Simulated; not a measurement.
C3H5FO can be A, `C/C(F)=C\O`, or B, `FC1COC1`.

Isolated molecules relaxed with PBE0-D4/def2-TZVP; ΔE leaves out vibrations. CBS: MP2 limit from def2 TZ/QZ plus the TZ coupled-cluster correction, frozen cores. DFT in def2-TZVPP. B3LYP here is the variant with VWN-RPA as its local correlation; programs differ in this. One conformer a species, not always the lowest.

Which is lower in electronic energy at CCSD(T)/CBS, and by how much? (An estimate is asked.)

The calculation gave: A, by 54.4 kJ/mol.

Give E(B) − E(A) in kJ/mol with CCSD(T)/def2-TZVPP, r2SCAN-D4, PBE-D4, ωB97M-V, B3LYP-D4, CCSD/def2-TZVPP, B2PLYP. (Estimate.)

Computed: CCSD(T)/def2-TZVPP 50.8, r2SCAN-D4 60.3, PBE-D4 58.4, ωB97M-V 50.3, B3LYP-D4 63.7, CCSD/def2-TZVPP 48.0, B2PLYP 59.1. None reverses the order clearly.

Largest T1 diagnostic: 0.012.

From PBE to PBE0 (25 % exact exchange), in def2-TZVPP and without D4, E(B) − E(A) moves by −9.0 kJ/mol.

Wall-clock times of runs on species here (10 atoms): PBE-D4/def2-TZVPP single point (2 runs), 1.5 to 1.6 s each; CCSD(T)/def2-TZVPP single point (2 runs), 76 to 78 s each. They ran on 4 threads of Arm Neoverse V2. The hosts were shared, and the program was a development build.
